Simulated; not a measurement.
We consider rock-salt MgSe, described by PBEsol (PAW).

Numerical settings: plane-wave cutoff 520 eV, 12×12×12 k mesh, scalar-relativistic PAW data made under PBE.

Cell (relaxed at this level):

```yaml
crystal:
  lattice:
    - [0.00000, 2.72478, 2.72478]
    - [2.72478, 0.00000, 2.72478]
    - [2.72478, 2.72478, 0.00000]
  atoms:
    - { symbol: Mg, position: [0.00000, 0.00000, 0.00000] }
    - { symbol: Se, position: [0.50000, 0.50000, 0.50000] }
```

**Question.** Give the computed elastic constant C12, elastic constant C11, Poisson ratio and elastic constant C44.

**Answer.** 
- elastic constant C12 = 33.8 GPa
- elastic constant C11 = 127 GPa
- Poisson ratio = 0.221
- elastic constant C44 = 43.0 GPa

Elastic constants are with the ions relaxed.

Static lattice: no zero-point or thermal effects.

Cost on a shared machine: around 60 core-seconds (rough).

The program is a code for electronic structure.
